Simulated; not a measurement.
# Al$_{2}$GaH⁺ (H-bridged), doublet in cc-pVDZ: errors against UCCSDT(Q)

Geometry: that of the Al2GaH (H-bridged), triplet, kept fixed.

```yaml
atoms:
  - { symbol: Al, position_ang: [0.0000, 0.6516, 2.5805] }
  - { symbol: Al, position_ang: [0.0000, -1.2421, 0.8211] }
  - { symbol: Ga, position_ang: [0.0000, 0.2195, -1.3259] }
  - { symbol: H, position_ang: [0.0000, 0.6206, 0.6561] }
```

Basis cc-pVDZ. Correlated methods freeze the noble-gas cores and the filled d shells of p-block atoms, which leaves 9 electrons in 44 orbitals. Prefix R: restricted or restricted open-shell reference; prefix U: unrestricted. No spin–orbit coupling is included, and no scalar relativity.

Full CI isn't at hand for all of this; UCCSDT(Q) serves as the reference, and is uncertain by about the last step of the cluster series.

Coupled cluster chose its determinant by trial CCSD, here up to 0.40 eV above the lowest Hartree–Fock solution of its kind, and MP2 stands on that determinant too.

```
UHF ⟨S²⟩                            : 0.955
⟨S²⟩ of the determinant under UCCSD : 0.775
T1 diagnostic (RCCSD)               : 0.0267
largest doubles amplitude (RCCSD)   : 0.119
T1 diagnostic (UCCSD)               : 0.0301
```

**Question.** From what is known of these methods and the diagnostics, rank them by the size of their error in total energy against UCCSDT(Q) in cc-pVDZ, smallest first (an estimate: the text doesn't fix the numbers).
A. UCCSD
B. UCCSDT
C. UCCSD(T)
D. UMP2

**Answer.** B (0.66 kcal/mol), C (2.01 kcal/mol), A (8.83 kcal/mol), D (32.95 kcal/mol).

All errors are against UCCSDT(Q) in cc-pVDZ. Within each family the higher level lies nearer, as is usual though not guaranteed.

Timing: 118 timed runs behind this (inputs of 4 atoms; 2 unconverged or failed) lasted 2.1 s to 4 min of wall time each (median 24 s), on one thread of Arm Neoverse V1. For example: CCSD(T)/cc-pVDZ (14 runs), 12 s to 2 min each; CCSDT(Q)/cc-pVDZ (14 runs), 28 s to 4 min each. Launch command: `dft run in.yaml --threads 1 --pin off --events-out ev --progress --plain --max-ram 2393MiB`. Each time covers all that its run computed. The hosts were shared, and the program was a development build.
